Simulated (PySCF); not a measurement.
# PC: changing the method

Starting from one script, swap the method and compare what comes out for PC.

Method: method and basis as typed in the scripts; program: PySCF 2.14.0.

3 further runs of the same task are left out: 3 that didn't finish.

### 1 The system as given

PC: 2 atoms, charge 0, spin multiplicity 2.

Bond lengths: P1–C2 1.597 Å.

### 2 Base script

input.py

```python
from pyscf import gto, scf, cc

mol = gto.M(
    atom='P 0 0 0; C 0 0 1.597',
    basis='6-31g',
    charge=0,
    spin=1,
    symmetry=True,
    verbose=4,
)
mf = scf.UHF(mol)
mf = mf.newton()
mf.kernel()
mycc = cc.CCSD(mf, frozen=6)
mycc.kernel()
e = mycc.eaccsd(nroots=8)[0]
print('roots (eV) =', (e*27.211386).round(3))
mf.dip_moment()
print('orbital energies (hartree):', [e[max(0, n-3):n+3].round(4) for e, n in zip(mf.mo_energy, mol.nelec)])
```

Command:

```sh
$ OMP_NUM_THREADS=1 python input.py
```

Output:

```text
[lines on the frontier levels of each cycle are left out]
PySCF version 2.14.0

[INPUT] verbose = 4
[INPUT] num. atoms = 2
[INPUT] num. electrons = 21
[INPUT] charge = 0
[INPUT] spin (= nelec alpha-beta = 2S) = 1
[INPUT] symmetry True subgroup None
[INPUT] Mole.unit = angstrom
[INPUT] Symbol           X                Y                Z      unit          X                Y                Z       unit  Magmom
[INPUT]  1 P      0.000000000000   0.000000000000   0.000000000000 AA    0.000000000000   0.000000000000   0.000000000000 Bohr   0.0
[INPUT]  2 C      0.000000000000   0.000000000000   1.597000000000 AA    0.000000000000   0.000000000000   3.017892620930 Bohr   0.0

nuclear repulsion = 29.8221346166562
point group symmetry = Coov
symmetry origin: [0.         0.         0.86225503]
symmetry axis x: [1. 0. 0.]
symmetry axis y: [0. 1. 0.]
symmetry axis z: [0. 0. 1.]
num. orbitals of irrep A1 = 12
num. orbitals of irrep E1x = 5
num. orbitals of irrep E1y = 5
number of shells = 12
number of NR pGTOs = 68
number of NR cGTOs = 22
basis = 6-31g
ecp = {}
Freeze 0 electrons in irreps []
    21 free electrons in irreps A1 E1x E1y

******** <class 'pyscf.soscf.newton_ah.SecondOrderSymAdaptedUHF'> ********
method = SecondOrderSymAdaptedUHF
initial guess = minao
damping factor = 0
level_shift factor = 0
DIIS = <class 'pyscf.scf.diis.CDIIS'>
diis_start_cycle = 1
diis_space = 8
diis_damp = 0
SCF conv_tol = 1e-09
SCF conv_tol_grad = None
SCF max_cycles = 50
direct_scf = True
direct_scf_tol = 1e-13
number electrons alpha = 11  beta = 10
******** <class 'pyscf.scf.uhf_symm.SymAdaptedUHF'> Newton solver flags ********
SCF tol = 1e-09
conv_tol_grad = None
max. SCF cycles = 50
direct_scf = True
direct_scf_tol = 1e-13
max_cycle_inner = 12
max_stepsize = 0.05
ah_start_tol = 1e+09
ah_level_shift = 0
ah_conv_tol = 1e-12
ah_lindep = 1e-14
ah_start_cycle = 1
ah_max_cycle = 40
ah_grad_trust_region = 2.5
kf_interval = 4
kf_trust_region = 5
canonicalization = True
Set conv_tol_grad to 3.16228e-05

Initial guess E= -378.333284593104  |g|= 0.21124
macro= 0  E= -378.419926071797  delta_E= -0.0866415  |g|= 0.0822238  4 KF 18 JK
macro= 1  E= -378.424923056444  delta_E= -0.00499698  |g|= 0.00787617  3 KF 10 JK
macro= 2  E= -378.424936314737  delta_E= -1.32583e-05  |g|= 0.000330864  2 KF 9 JK
macro= 3  E= -378.424936314738  delta_E= -1.13687e-12  |g|= 9.25234e-06  1 KF 2 JK
Canonicalize SCF orbitals
macro X = 4  E=-378.424936314738  |g|= 9.25234e-06  total 11 KF 44 JK
converged SCF energy = -378.424936314738  <S^2> = 1.7922575  2S+1 = 2.8581515

******** <class 'pyscf.cc.uccsd.UCCSD'> ********
CC2 = 0
CCSD nocc = (np.int64(5), np.int64(4)), nmo = (16, 16)
frozen orbitals 6
max_cycle = 50
direct = 0
conv_tol = 1e-07
conv_tol_normt = 1e-06
diis_space = 6
diis_start_cycle = 0
diis_start_energy_diff = 1e+09
Init t2, MP2 energy = -0.0819382436127349
Init E_corr(UCCSD) = -0.0819382436671366
cycle = 1  E_corr(UCCSD) = -0.0917714911662947  dE = -0.0098332475  norm(t1,t2) = 0.105917
cycle = 2  E_corr(UCCSD) = -0.100114468471595  dE = -0.00834297731  norm(t1,t2) = 0.0716016
cycle = 3  E_corr(UCCSD) = -0.121951732505801  dE = -0.021837264  norm(t1,t2) = 0.0605445
cycle = 4  E_corr(UCCSD) = -0.128353274186257  dE = -0.00640154168  norm(t1,t2) = 0.024277
cycle = 5  E_corr(UCCSD) = -0.129780082577427  dE = -0.00142680839  norm(t1,t2) = 0.0123007
cycle = 6  E_corr(UCCSD) = -0.131428076432982  dE = -0.00164799386  norm(t1,t2) = 0.00727027
cycle = 7  E_corr(UCCSD) = -0.131149170054559  dE = 0.000278906378  norm(t1,t2) = 0.00393697
cycle = 8  E_corr(UCCSD) = -0.131546606296487  dE = -0.000397436242  norm(t1,t2) = 0.0018731
cycle = 9  E_corr(UCCSD) = -0.131627378405554  dE = -8.07721091e-05  norm(t1,t2) = 0.000757174
cycle = 10  E_corr(UCCSD) = -0.131631690424638  dE = -4.31201908e-06  norm(t1,t2) = 0.000339052
cycle = 11  E_corr(UCCSD) = -0.131616822502328  dE = 1.48679223e-05  norm(t1,t2) = 0.000205033
cycle = 12  E_corr(UCCSD) = -0.131604424863576  dE = 1.23976388e-05  norm(t1,t2) = 6.41942e-05
cycle = 13  E_corr(UCCSD) = -0.131602138122792  dE = 2.28674078e-06  norm(t1,t2) = 2.92494e-05
cycle = 14  E_corr(UCCSD) = -0.131603024005679  dE = -8.85882887e-07  norm(t1,t2) = 1.31703e-05
cycle = 15  E_corr(UCCSD) = -0.13160341337362  dE = -3.89367941e-07  norm(t1,t2) = 3.65088e-06
cycle = 16  E_corr(UCCSD) = -0.131603565608302  dE = -1.52234682e-07  norm(t1,t2) = 1.70954e-06
cycle = 17  E_corr(UCCSD) = -0.131603773151046  dE = -2.07542744e-07  norm(t1,t2) = 1.0645e-06
cycle = 18  E_corr(UCCSD) = -0.131603967462781  dE = -1.94311736e-07  norm(t1,t2) = 6.30817e-07
cycle = 19  E_corr(UCCSD) = -0.131604011985488  dE = -4.45227064e-08  norm(t1,t2) = 2.14277e-07
UCCSD converged
E(UCCSD) = -378.5565403267235  E_corr = -0.1316040119854876

******** <class 'pyscf.cc.eom_uccsd.EOMEA'> ********
max_space = 20
max_cycle = 50
conv_tol = 1e-07
partition = None
EOM-CCSD root 0 E = -0.04955863709323372  qpwt = 0.867036  conv = True
EOM-CCSD root 1 E = 0.06513146328196175  qpwt = 0.965078  conv = True
EOM-CCSD root 2 E = 0.06513146328196225  qpwt = 0.965078  conv = True
EOM-CCSD root 3 E = 0.0892518601398553  qpwt = 0.771528  conv = True
EOM-CCSD root 4 E = 0.08925186013985574  qpwt = 0.771528  conv = True
EOM-CCSD root 5 E = 0.1654750818581101  qpwt = 0.143959  conv = True
EOM-CCSD root 6 E = 0.1654750818581103  qpwt = 0.143959  conv = True
EOM-CCSD root 7 E = 0.1796776103869963  qpwt = 0.00687761  conv = True
roots (eV) = [-1.349  1.772  1.772  2.429  2.429  4.503  4.503  4.889]
Dipole moment(X, Y, Z, Debye):  0.00000,  0.00000,  0.27031
orbital energies (hartree): [array([-0.4679, -0.4679, -0.4494,  0.0733,  0.0733,  0.2268]), array([-0.5342, -0.3983, -0.3983,  0.0536,  0.1663,  0.1663])]
```

Wall time 1.5 s (1 thread of Arm Neoverse V2, shared host); peak memory 0.14 GiB.

Base result: E(SCF) = -378.424936 Eh, 4 macro-iterations, E(CCSD) − E(SCF) = -0.13160 Eh, ⟨S²⟩ = 1.792, μ = 0.27 D, attachment roots -1.349, 1.772, 1.772, 2.429, 2.429 eV.

⟨S²⟩ = 1.79 against 0.75 for a pure state: the determinant is spin-contaminated. The bond length is a typed value, not an optimised one. Positive EA roots mean that the added electron is unbound.

### 3 CASSCF (ROHF)

Run 1 changes step after the SCF: eomea → casscf; SCF type: UHF → ROHF; active space: none → 7 electrons in 6 orbitals.

input.py

```python
from pyscf import gto, scf, mcscf

mol = gto.M(
    atom='P 0 0 0; C 0 0 1.597',
    basis='6-31g',
    charge=0,
    spin=1,
    symmetry=True,
    verbose=4,
)
mf = scf.ROHF(mol)
mf = mf.newton()
mf.kernel()
mc = mcscf.CASSCF(mf, 6, 7)
mc.kernel()
mc.analyze()
mf.dip_moment()
print('orbital energies (hartree):', mf.mo_energy[..., max(0, mol.nelec[1]-3):mol.nelec[0]+3].round(4))
```

Command:

```sh
$ OMP_NUM_THREADS=1 python input.py
```

Output:

```text
[... 30 set-up lines left out, the same as in an earlier log ...]
******** <class 'pyscf.soscf.newton_ah.SecondOrderSymAdaptedROHF'> ********
method = SecondOrderSymAdaptedROHF
[... 12 set-up lines left out, the same as in an earlier log ...]
num. doubly occ = 10  num. singly occ = 1
******** <class 'pyscf.scf.hf_symm.SymAdaptedROHF'> Newton solver flags ********
[... 18 set-up lines left out, the same as in an earlier log ...]
HOMO (A1) = -0.211738694061738  LUMO (E1y) = 0.0255361822433868
Initial guess E= -378.333284593104  |g|= 0.259134
macro= 0  E= -378.380177677177  delta_E= -0.0468931  |g|= 0.0589102  3 KF 12 JK
macro= 1  E= -378.380467867028  delta_E= -0.00029019  |g|= 7.30498e-05  3 KF 12 JK
macro= 2  E= -378.380467867028  delta_E= 0  |g|= 1.01483e-05  1 KF 2 JK
Canonicalize SCF orbitals
macro X = 3  E=-378.380467867028  |g|= 1.01483e-05  total 8 KF 30 JK
converged SCF energy = -378.380467867028

******** <class 'pyscf.mcscf.mc1step_symm.SymAdaptedCASSCF'> ********
CAS (4e+3e, 6o), ncore = 7, nvir = 9
max_cycle_macro = 50
max_cycle_micro = 4
conv_tol = 1e-07
conv_tol_grad = None
orbital rotation max_stepsize = 0.02
orbital rotation threshold for CI restart = 0.01
augmented hessian ah_max_cycle = 30
augmented hessian ah_conv_tol = 1e-12
augmented hessian ah_linear dependence = 1e-14
augmented hessian ah_level shift = 1e-08
augmented hessian ah_start_tol = 2.5
augmented hessian ah_start_cycle = 3
augmented hessian ah_grad_trust_region = 3
kf_trust_region = 3
kf_interval = 4
ci_response_space = 4
ci_grad_trust_region = 3
with_dep4 0
natorb = False
canonicalization = True
sorting_mo_energy = False
ao2mo_level = 2
internal_rotation = False
******** <class 'pyscf.fci.direct_spin1_symm.FCISolver'> ********
max. cycles = 50
conv_tol = 1e-08
davidson only = False
linear dependence = 1e-12
level shift = 0.001
max iter space = 12
nroots = 1
pspace_size = 400
spin = None
CI wfn symmetry = None
Symmetries of active orbitals: A1 E1x E1y A1 E1x E1y
Active space CI wfn symmetry = A1
CASCI E = -378.466817649728  S^2 = 0.7500000
Set conv_tol_grad to 0.000316228
macro iter   1 ( 21 JK    4 micro), CASSCF E = -378.488722982322  dE = -2.19053326e-02  S^2 = 0.7500000
               |grad[o]|=0.0662  |grad[c]|=0.0365  |ddm|=0.0375  |maxRot[o]|=0.294
macro iter   2 ( 14 JK    4 micro), CASSCF E = -378.489272813813  dE = -5.49831491e-04  S^2 = 0.7500000
               |grad[o]|=0.0133  |grad[c]|=0.00272  |ddm|=0.0131  |maxRot[o]|=0.0272
macro iter   3 ( 10 JK    4 micro), CASSCF E = -378.489336169670  dE = -6.33558568e-05  S^2 = 0.7500000
               |grad[o]|=0.00245  |grad[c]|=0.000675  |ddm|=0.00362  |maxRot[o]|=0.0311
macro iter   4 (  3 JK    1 micro), CASSCF E = -378.489350818315  dE = -1.46486454e-05  S^2 = 0.7500000
               |grad[o]|=0.00104  |grad[c]|=0.00122  |ddm|=0.0013  |maxRot[o]|= 0.02
macro iter   5 (  3 JK    1 micro), CASSCF E = -378.489351267763  dE = -4.49447498e-07  S^2 = 0.7500000
               |grad[o]|=0.000253  |grad[c]|=0.00022  |ddm|=0.000274  |maxRot[o]|=0.00332
macro iter   6 (  3 JK    1 micro), CASSCF E = -378.489351289207  dE = -2.14442366e-08  S^2 = 0.7500000
               |grad[o]|=9.74e-05  |grad[c]|=6.49e-05  |ddm|=6.93e-05  |maxRot[o]|=0.000569
1-step CASSCF converged in   6 macro ( 54 JK  15 micro) steps
CASSCF canonicalization
Density matrix diagonal elements [1.96656006 1.8648248  1.8648248  1.01982279 0.14198378 0.14198378]
CASSCF energy = -378.489351289207
CASCI E = -378.489351289207  E(CI) = -10.7740999431534  S^2 = 0.7500000
Natural occ [1.96713976 1.86482564 1.86482564 1.01924309 0.14198294 0.14198294]
Natural orbital (expansion on meta-Lowdin AOs) in CAS space
               #1        #2        #3        #4        #5
0 P 1s          -0.00928  -0.00000  -0.00000  -0.00167   0.00000
0 P 2s           0.10017  -0.00000  -0.00000   0.02121   0.00000
0 P 3s           0.53525   0.00000   0.00000   0.11540  -0.00000
0 P 4s           0.04271   0.00000  -0.00000   0.06697  -0.00000
0 P 2px          0.00000  -0.00690  -0.00000   0.00000   0.00371
0 P 2py          0.00000   0.00000  -0.00690   0.00000  -0.00000
0 P 2pz          0.00777   0.00000  -0.00000   0.00268  -0.00000
0 P 3px         -0.00000   0.73285  -0.00000  -0.00000  -0.67951
0 P 3py         -0.00000  -0.00000   0.73285   0.00000  -0.00000
0 P 3pz         -0.62869   0.00000   0.00000  -0.30689  -0.00000
0 P 4px         -0.00000  -0.01548   0.00000  -0.00000   0.02498
0 P 4py         -0.00000  -0.00000  -0.01548   0.00000  -0.00000
0 P 4pz          0.05552   0.00000  -0.00000   0.06127  -0.00000
1 C 1s          -0.00801   0.00000  -0.00000   0.00194  -0.00000
1 C 2s          -0.55011   0.00000   0.00000   0.50658  -0.00000
1 C 3s           0.00531  -0.00000  -0.00000   0.03428   0.00000
1 C 2px         -0.00000   0.68000  -0.00000   0.00000   0.73316
1 C 2py          0.00000  -0.00000   0.68000  -0.00000   0.00000
1 C 2pz          0.01927  -0.00000   0.00000   0.79107   0.00000
1 C 3px          0.00000   0.01552   0.00000   0.00000  -0.00994
1 C 3py          0.00000   0.00000   0.01552  -0.00000   0.00000
1 C 3pz         -0.00978   0.00000   0.00000  -0.01416  -0.00000
               #6
0 P 1s           0.00000
0 P 2s           0.00000
0 P 3s          -0.00000
0 P 4s           0.00000
0 P 2px          0.00000
0 P 2py          0.00371
0 P 2pz          0.00000
0 P 3px         -0.00000
0 P 3py         -0.67951
0 P 3pz         -0.00000
0 P 4px         -0.00000
0 P 4py          0.02498
0 P 4pz          0.00000
1 C 1s           0.00000
1 C 2s          -0.00000
1 C 3s           0.00000
1 C 2px          0.00000
1 C 2py          0.73316
1 C 2pz         -0.00000
1 C 3px          0.00000
1 C 3py         -0.00994
1 C 3pz         -0.00000
<mo_coeff-mcscf|mo_coeff-hf>  1      1        1.00000000
<mo_coeff-mcscf|mo_coeff-hf>  2      2        0.99997957
<mo_coeff-mcscf|mo_coeff-hf>  3      3        0.99999722
<mo_coeff-mcscf|mo_coeff-hf>  4      4        0.99999454
<mo_coeff-mcscf|mo_coeff-hf>  5      5        0.99999762
<mo_coeff-mcscf|mo_coeff-hf>  6      6        0.99999762
<mo_coeff-mcscf|mo_coeff-hf>  7      7        0.97409519
<mo_coeff-mcscf|mo_coeff-hf>  8      8        0.97501353
<mo_coeff-mcscf|mo_coeff-hf>  9      9        0.99977764
<mo_coeff-mcscf|mo_coeff-hf>  10     10       0.99977764
<mo_coeff-mcscf|mo_coeff-hf>  11     11       0.99855069
<mo_coeff-mcscf|mo_coeff-hf>  12     12       0.96632585
<mo_coeff-mcscf|mo_coeff-hf>  13     13       0.96632585
<mo_coeff-mcscf|mo_coeff-hf>  14     14       0.99965585
<mo_coeff-mcscf|mo_coeff-hf>  15     15       0.99992696
<mo_coeff-mcscf|mo_coeff-hf>  16     16       0.98373905
<mo_coeff-mcscf|mo_coeff-hf>  17     17       0.98373905
<mo_coeff-mcscf|mo_coeff-hf>  18     18       0.99982662
<mo_coeff-mcscf|mo_coeff-hf>  19     19       0.99973974
<mo_coeff-mcscf|mo_coeff-hf>  20     20       0.97902411
<mo_coeff-mcscf|mo_coeff-hf>  21     21       0.97902411
<mo_coeff-mcscf|mo_coeff-hf>  22     22       0.99993018
** Largest CI components **
  [alpha occ-orbitals] [beta occ-orbitals]            CI coefficient
  [0 1 2 3]            [0 1 2]                         0.913618233047
  [0 1 2 4]            [0 2 3]                         0.114900040465
  [0 2 3 4]            [0 2 4]                         0.173764079647
  [0 1 2 5]            [0 1 3]                        -0.114900040465
  [0 1 3 5]            [0 1 5]                         0.173764079647
 ** Mulliken pop on meta-lowdin orthogonal AOs  **
 ** Mulliken pop  **
pop of  0 P 1s            1.99998
pop of  0 P 2s            1.99736
pop of  0 P 3s            1.74312
pop of  0 P 4s            0.01386
pop of  0 P 2px           1.99997
pop of  0 P 2py           1.99997
pop of  0 P 2pz           1.99996
pop of  0 P 3px           1.06722
pop of  0 P 3py           1.06722
pop of  0 P 3pz           0.94801
pop of  0 P 4px           0.00054
pop of  0 P 4py           0.00054
pop of  0 P 4pz           0.01557
pop of  1 C 1s            1.99998
pop of  1 C 2s            1.37428
pop of  1 C 3s            0.00295
pop of  1 C 2px           0.93862
pop of  1 C 2py           0.93862
pop of  1 C 2pz           0.88915
pop of  1 C 3px           0.00046
pop of  1 C 3py           0.00046
pop of  1 C 3pz           0.00217
 ** Mulliken atomic charges  **
charge of    0P =      0.14670
charge of    1C =     -0.14670
Mulliken spin population analysis on meta-Lowdin AOs:
 ** Mulliken pop on meta-lowdin orthogonal AOs  **
 ** Mulliken pop  **
pop of  0 P 1s            0.00000
pop of  0 P 2s            0.00067
pop of  0 P 3s            0.01959
pop of  0 P 4s            0.00431
pop of  0 P 2px          -0.00001
pop of  0 P 2py          -0.00001
pop of  0 P 2pz           0.00001
pop of  0 P 3px          -0.12404
pop of  0 P 3py          -0.12404
pop of  0 P 3pz           0.10240
pop of  0 P 4px          -0.00009
pop of  0 P 4py          -0.00009
pop of  0 P 4pz           0.00368
pop of  1 C 1s            0.00000
pop of  1 C 2s            0.22692
pop of  1 C 3s            0.00109
pop of  1 C 2px           0.15581
pop of  1 C 2py           0.15581
pop of  1 C 2pz           0.57786
pop of  1 C 3px          -0.00004
pop of  1 C 3py          -0.00004
pop of  1 C 3pz           0.00019
 ** Mulliken atomic charges  **
charge of    0P =     15.11761
charge of    1C =      4.88239
spop of 0 P 1s          0.00000
spop of 0 P 2s          0.00067
spop of 0 P 3s          0.01959
spop of 0 P 4s          0.00431
spop of 0 P 2px        -0.00001
spop of 0 P 2py        -0.00001
spop of 0 P 2pz         0.00001
spop of 0 P 3px        -0.12404
spop of 0 P 3py        -0.12404
spop of 0 P 3pz         0.10240
spop of 0 P 4px        -0.00009
spop of 0 P 4py        -0.00009
spop of 0 P 4pz         0.00368
spop of 1 C 1s          0.00000
spop of 1 C 2s          0.22692
spop of 1 C 3s          0.00109
spop of 1 C 2px         0.15581
spop of 1 C 2py         0.15581
spop of 1 C 2pz         0.57786
spop of 1 C 3px        -0.00004
spop of 1 C 3py        -0.00004
spop of 1 C 3pz         0.00019
Mulliken atomic spins:
spin of  0P =     -0.11761
spin of  1C =      1.11761
Dipole moment(X, Y, Z, Debye):  0.00000,  0.00000, -0.21481
orbital energies (hartree): [-0.5603 -0.3927 -0.3927 -0.2581  0.0706  0.0706  0.2183]
```

Wall time 0.97 s (1 thread of Arm Neoverse V2, shared host).

Result: E(SCF) = -378.380468 Eh (+1.2100 eV from the base), 3 macro-iterations, E(CAS) − E(SCF) = -0.10888 Eh, μ = 0.21 D (reversed against the base) (of the SCF density).

Natural occupations of the active orbitals: 1.97, 1.86, 1.86, 1.02, 0.14, 0.14. 4 lie more than 0.1 from a whole number, so several configurations matter.

(Continued in part 2 of 3.)
